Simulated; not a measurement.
For Si (P6₃/mmc, No. 194, 4 atoms in the cell; start mp-165; another form than the element's usual one), PBE (PAW) gives:

```
Item                             Result
------------------------------  -------
equilibrium lattice constant a  3.851 Å
lattice parameter c             6.365 Å
```

Question: What does PBE-D4 (plane waves, PAW) give for the same quantities?

Answer: 
- lattice constant a: 3.815 Å (falls by 0.9 %)
- lattice parameter c: 6.311 Å (shrinks by 0.8 %)

Changes are worked out from the printed values.

Unless a cell is named, each level is at its own relaxed cell (PBE 20.44, PBE-D4 19.88 Å³/atom).

Caveats: the relaxation could not lower the start's symmetry, so the cell can be a saddle point above a distorted one (PBE, PBE-D4). The program's density-functional and Hartree–Fock values are scalar-relativistic unless marked +SOC, with PAW data made under PBE.

A start named mp-… is a Materials Project structure, which need not be a measured phase.
